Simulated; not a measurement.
**One shape, several levels: triplet CN−**

Aim: a comparison of 6 runs (UHF/STO-3G, U-r2SCAN/STO-3G, U-wB97X/STO-3G, UBHLYP/STO-3G, UCAM-B3LYP/STO-3G, UPBE0/STO-3G) of triplet CN−. 

The results are computed with an electronic-structure code.

13 further runs of the same task are left out: 10 that didn't finish, 3 set aside as unsound or not needed.

## Step 1: The molecule

CN−: 2 atoms, total charge -1, spin state triplet. As SMILES of the parent species, `[C-]#N`. The shape is that of a PBE0-D4/def2-TZVPD optimisation. That shape belongs to the parent species and isn't relaxed for this state.

Bond lengths: C1–N2 1.170 Å.

## Step 2: A single-point energy at UHF/STO-3G (run 1)

Input file job.yaml:

```yaml
crystal:
  periodic: [false, false, false]
  atoms:
    - {symbol: C, position_ang: [0.499700, -0.161700, 0.257300]}
    - {symbol: N, position_ang: [-0.499700, 0.161700, -0.257300]}
basis:
  gaussian:
    orbitals: STO-3G
total_charge: -1
magnetization:
  spin_polarized: true
  initial_magnetization: 2
hamiltonian:
  xc: hf
accuracy: high
```

Launch:

```bash
$ dft run job.yaml --threads 1 --pin off --max-ram 2610MiB --events-out events.jsonl --progress --plain --runs-dir runs
```

Output:

```text
Warning: RAYON_NUM_THREADS=1 ignored (pool sized by the plan → 1); use --threads N
Functional definition: HF
  name "HF"
  exchange = exact_x
  correlation = 0
150 factors; integrals over basis functions are off by at most 1.4e-8 eV
mean field evaluation 1: about -2467.2211 eV, gradient 5.2e0 eV
mean field evaluation 2: about -2467.2734 eV, gradient 5.2e0 eV
mean field evaluation 4: about -2467.5332 eV, gradient 1.4e0 eV
mean field evaluation 8: about -2467.8153 eV, gradient 8.7e-1 eV
mean field evaluation 16: about -2467.9219 eV, gradient 2.6e-9 eV
mean field evaluation 32: about -2467.2012 eV, gradient 6.8e0 eV
mean field evaluation 64: about -2466.6708 eV, gradient 9.3e-1 eV
mean field evaluation 96: about -2467.5958 eV, gradient 1.2e0 eV
mean field -2467.92192092 eV, -90.6944577764 hartree, gradient 9.1e-9 eV, S^2 2.125234; 2 other end points of the search recorded, 0 dependent functions left out
reference -2467.92192092 eV, -90.6944577764 hartree; 8, 6 occupied and 2, 4 virtual orbitals, 150 factors
Total energy: -2467.92192092 eV, -90.6944577764 hartree
```

It took 0.1 s on 1 thread of Arm Neoverse V1, shared host.

## Step 3: The energy at U-r2SCAN/STO-3G (run 2)

Input file run.yaml:

```yaml
crystal:
  periodic: [false, false, false]
  atoms:
    - symbol: C
      position_ang: [0.499700, -0.161700, 0.257300]
    - symbol: N
      position_ang: [-0.499700, 0.161700, -0.257300]
basis:
  gaussian: {orbitals: STO-3G}
hamiltonian: {xc: {name: r2SCAN}}
magnetization: {spin_polarized: true, initial_magnetization: 2}
total_charge: -1
accuracy: high
```

Launch:

```bash
$ dft run run.yaml --threads 1 --pin off --max-ram 2610MiB --events-out events.jsonl --progress --plain --runs-dir runs
```

Output:

```text
Warning: RAYON_NUM_THREADS=1 ignored (pool sized by the plan → 1); use --threads N
Functional definition: r2SCAN
  name "r2SCAN"
  parameter k0 = 0.174
  parameter k1 = 0.065
  parameter a1 = 4.9479
  exchange = r2scan_x(k0 = k0, k1 = k1, a1 = a1)
  correlation = r2scan_c
150 factors; integrals over basis functions are off by at most 1.4e-8 eV
mean field evaluation 1: about -2479.9493 eV, gradient 1.3e1 eV
mean field evaluation 2: about -2474.2980 eV, gradient 3.2e1 eV
mean field evaluation 4: about -2481.0958 eV, gradient 6.7e-1 eV
mean field evaluation 8: about -2481.0778 eV, gradient 2.5e-2 eV
mean field evaluation 16: about -2481.0779 eV, gradient 3.3e-7 eV
mean field evaluation 32: about -2480.9474 eV, gradient 1.5e0 eV
mean field -2481.07785481 eV, -91.1779294294 hartree, gradient 2.7e-8 eV, S^2 2.002493; 3 other end points of the search recorded, 0 dependent functions left out
reference -2481.07785509 eV, -91.1779294397 hartree; 8, 6 occupied and 2, 4 virtual orbitals, 150 factors
Total energy: -2481.07785509 eV, -91.1779294397 hartree
```

Run time: 2.3 s. Hardware: 1 thread of Arm Neoverse V1, shared host; peak memory 0.13 GiB.

Runs 3 to 4 aren't shown in full; the table further down has their settings and results.

## Step 4: A single-point energy at UCAM-B3LYP/STO-3G (run 5)

Input file in.yaml:

```yaml
basis:
  gaussian:
    orbitals: STO-3G
crystal:
  periodic: [false, false, false]
  atoms:
    - {symbol: C, position_ang: [0.499700, -0.161700, 0.257300]}
    - {symbol: N, position_ang: [-0.499700, 0.161700, -0.257300]}
total_charge: -1
magnetization:
  spin_polarized: true
  initial_magnetization: 2
hamiltonian:
  xc: {name: CAM-B3LYP}
accuracy: high
```

Launch:

```bash
$ dft run in.yaml --threads 1 --pin off --max-ram 2610MiB --events-out events.jsonl --progress --plain --runs-dir runs
```

Output:

```text
Warning: RAYON_NUM_THREADS=1 ignored (pool sized by the plan → 1); use --threads N
Functional definition: CAM-B3LYP
  name "CAM-B3LYP"
  parameter alpha = 0.19
  parameter beta = 0.46
  parameter omega = 0.33/bohr
  parameter ac = 0.81
  exchange = (1 - alpha - beta)*b88_x + beta*b88_x_sr(omega) + alpha*exact_x + beta*exact_x_lr(omega)
  correlation = (1 - ac)*vwn5_c + ac*lyp_c
150 factors; integrals over basis functions are off by at most 1.4e-8 eV
94 factors; integrals over basis functions are off by at most 7.3e-10 eV
mean field evaluation 1: about -2479.9131 eV, gradient 8.2e0 eV
mean field evaluation 2: about -2479.6106 eV, gradient 1.2e1 eV
mean field evaluation 4: about -2480.4719 eV, gradient 7.3e-1 eV
mean field evaluation 8: about -2480.4810 eV, gradient 3.3e-2 eV
mean field evaluation 16: about -2480.4810 eV, gradient 2.4e-7 eV
mean field -2480.48100904 eV, -91.1559957520 hartree, gradient 3.9e-8 eV, S^2 2.002558; 1 other end points of the search recorded, 0 dependent functions left out
reference -2480.48101630 eV, -91.1559960187 hartree; 8, 6 occupied and 2, 4 virtual orbitals, 150 factors
Total energy: -2480.48101630 eV, -91.1559960187 hartree
```

Run time: 0.74 s. Hardware: 1 thread of Arm Neoverse V1, shared host.

## Step 5: The energy at UPBE0/STO-3G (run 6)

Input file run.yaml:

```yaml
crystal:
  periodic: [false, false, false]
  atoms:
    - symbol: C
      position_ang: [0.499700, -0.161700, 0.257300]
    - symbol: "N"
      position_ang: [-0.499700, 0.161700, -0.257300]
basis:
  gaussian:
    orbitals: STO-3G
magnetization:
  spin_polarized: true
  initial_magnetization: 2
total_charge: -1
hamiltonian:
  xc: {name: PBE0}
accuracy: high
```

Launch:

```bash
$ dft run run.yaml --threads 1 --pin off --max-ram 2610MiB --events-out events.jsonl --progress --plain --runs-dir runs
```

Output:

```text
Warning: RAYON_NUM_THREADS=1 ignored (pool sized by the plan → 1); use --threads N
Functional definition: PBE0
  name "PBE0"
  parameter a = 0.25
  parameter kappa = 0.804
  parameter beta = 0.06672455060314922
  exchange = (1 - a)*pbe_x(kappa = kappa, mu = beta*pi^2/3) + a*exact_x
  correlation = pbe_c(beta = beta)
150 factors; integrals over basis functions are off by at most 1.4e-8 eV
mean field evaluation 1: about -2478.5444 eV, gradient 1.0e1 eV
mean field evaluation 2: about -2476.5726 eV, gradient 2.2e1 eV
mean field evaluation 4: about -2479.3371 eV, gradient 7.6e-1 eV
mean field evaluation 8: about -2479.3432 eV, gradient 2.6e-2 eV
mean field evaluation 16: about -2479.3432 eV, gradient 3.2e-8 eV
mean field -2479.34320414 eV, -91.1141821928 hartree, gradient 3.1e-8 eV, S^2 2.003056; 1 other end points of the search recorded, 0 dependent functions left out
reference -2479.34320478 eV, -91.1141822163 hartree; 8, 6 occupied and 2, 4 virtual orbitals, 150 factors
Total energy: -2479.34320478 eV, -91.1141822163 hartree
```

Run time: 0.54 s. Hardware: 1 thread of Arm Neoverse V1, shared host.

## Step 6: All runs side by side

```
run              level  energy (Eh)   ⟨S²⟩  wall time
  1         UHF/STO-3G   -90.694458  2.125      0.1 s
  2    U-r2SCAN/STO-3G   -91.177929  2.002      2.3 s
  3     U-wB97X/STO-3G   -91.193611  2.003        3 s
  4      UBHLYP/STO-3G   -91.161236  2.005     0.58 s
  5  UCAM-B3LYP/STO-3G   -91.155996  2.003     0.74 s
  6       UPBE0/STO-3G   -91.114182  2.003     0.54 s
```

## Step 7: Results

| quantity | value |
| --- | --- |
| run 6: total energy | -91.11418 Eh |
| run 6: ⟨S²⟩ | 2.003 |

In words: Totals of different functionals can't be ranked against each other. In runs 1, 2, 3, 4, 5, 6 the basis is minimal, so the values are rough. Spin contamination of the reference: run 1 ⟨S²⟩ = 2.13. All runs together took 7.2 s, the longest 3 s.
